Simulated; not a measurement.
C4H11N can be A, `CNC(C)C`, or B, `CC(C)(C)N`.

Computed with an electronic-structure code on PBE0-D4/def2-TZVP structures; ΔE is electronic, products minus reactants. CCSD(T)/CBS is the MP2 limit (def2-TZVPP, def2-QZVPP) plus CCSD(T) − MP2 in def2-TZVPP, frozen cores. DFT in def2-TZVPP. B3LYP here is the variant with VWN-RPA as its local correlation; programs differ in this. Each species was taken in one conformer, which may not be the lowest.

(1) Which isomer does CCSD(T)/CBS put lower? Give the gap. (An estimate is asked.)

(2) Give E(B) − E(A) in kcal/mol with CCSD(T)/def2-TZVPP, CCSD(T)/def2-SVP, PBE-D4, B3LYP-D4, LDA (SPW92), CCSD/def2-TZVPP, PBE0-D4. (Best estimate.)

(3) Does the order hold for the free energy at 298.15 K (harmonic terms from PBE0-D4)? (An estimate is asked.)

Largest T1 diagnostic: 0.009.

Answers

(1) The calculation gave: B, by 10.9 kcal/mol.

(2) The calculation gave: CCSD(T)/def2-TZVPP -10.7, CCSD(T)/def2-SVP -9.8, PBE-D4 -9.1, B3LYP-D4 -8.9, LDA (SPW92) -9.6, CCSD/def2-TZVPP -10.4, PBE0-D4 -9.4. None reverses the order clearly.

(3) Computed: Yes: G(B) − G(A) = -10.6 kcal/mol, for one conformer each.

In def2-TZVPP, CCSD(T) changes the Hartree–Fock value by −2.4 kcal/mol (the triples alone add −0.3 kcal/mol) and MP2 changes it by −3.3 kcal/mol. Leaving LDA and LC-ωPBE aside and taking each functional with its dispersion term where it has one, the values, not all of them listed here, spread over 1.8 kcal/mol, from B97M-V to BLYP-D4. LDA lies −1.0 kcal/mol from PBE without D4.

Wall-clock times of runs on species here (16 atoms): BLYP-D4/def2-TZVPP single point (2 runs), 2.5 to 3.2 s each; PBE0-D4/def2-TZVPP single point (2 runs), 3.4 to 6.5 s each; CCSD(T)/def2-SVP single point (2 runs), 8.5 to 10 s each; B97M-V/def2-TZVPP single point (2 runs), 7.5 to 14 s each; MP2/def2-QZVPP single point (2 runs), 34 to 42 s each; CCSD(T)/def2-TZVPP single point (2 runs), 9.6 to 10 min each. They ran on 4 threads (processor not recorded). The program was a development build.
